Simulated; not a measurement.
Species: CH4, charge 0, singlet. CH4 (methane, SMILES C).
wB97X-D3(BJ)/def2-SVP geometry:
```xyz
5

C      0.0000     0.0000     0.0000
H      0.4092     0.1119    -1.0143
H     -0.5619     0.9054     0.2705
H     -0.6709    -0.8704     0.0305
H      0.8236    -0.1469     0.7133
```

Hartree-Fock and CCSD correlation energies in hartree. UHF or UKS for unpaired electrons; spin-orbit terms are left out. Cores are frozen in correlated methods. No relativity.

```json
[
 {"basis": "cc-pVTZ", "X": "3", "E(HF)": "-40.21268", "E(corr, CCSD)": "-0.21880"},
 {"basis": "cc-pVQZ", "X": "4", "E(HF)": "-40.21547", "E(corr, CCSD)": "-0.22810"},
 {"basis": "cc-pV5Z", "X": "5", "E(HF)": "-40.21620", "E(corr, CCSD)": "withheld"}
]
```

Fit E(corr) = E∞ + A/X³ to X = 3 and 4, predict X = 5, and compare with the run.

A = (-0.21880 - (-0.22810))/(1/27 - 1/64) = 0.4343; E∞ = -0.22810 - A/64 = -0.23489; at X = 5, E∞ + A/125 = -0.23141. The run gave -0.23081, 0.60 mEh above the prediction. The same form on X = 4 and 5 gives E∞ = -0.23365, 1.23 mEh above the first estimate.
